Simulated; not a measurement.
We consider zinc-blende MgTe (metastable phase), described by r²SCANh (plane waves, PAW).

Run with plane-wave cutoff 520 eV, 8×8×8 k mesh, Fermi–Dirac smearing 0.01 eV, scalar-relativistic PAW data made under PBE.

Pressure at four volumes; x = ln(V/33.531 Å³). One pressure is withheld.

```
V (Å³/atom)        x  P (GPa)
-----------  -------  -------
31.953       -0.0482    2.165
33.531        0.0000    0.112
34.475        0.0278   -0.900
35.316        0.0519        ?
```

Question: Pass a parabola P(x) through the three rows shown, estimate the bulk modulus and its pressure derivative near zero pressure, and predict the withheld pressure.

Answer: Slopes between the rows: (0.112 − (2.165))/(0.0000 − (-0.0482)) = -42.59 and (-0.900 − (0.112))/(0.0278 − (0.0000)) = -36.40 GPa. Their difference over the span 0.0760 is c = 6.19/0.0760 = 81.4 GPa, so P(x) = 2.165 + (-42.59)(x − (-0.0482)) + 81.4 (x − (-0.0482))(x − (0.0000)). At the middle row B = −dP/dx = −[-42.59 + 81.4 × 0.0482] = 38.7 GPa, and B′ = dB/dP = 2c/B = 4.2. At x = 0.0519 the parabola gives -1.675 GPa; the run gives -1.688 GPa. The Birch–Murnaghan fit to the energies at all volumes has B0 = 38.1 GPa and B′ = 4.1.

Spin–orbit coupling is not included.
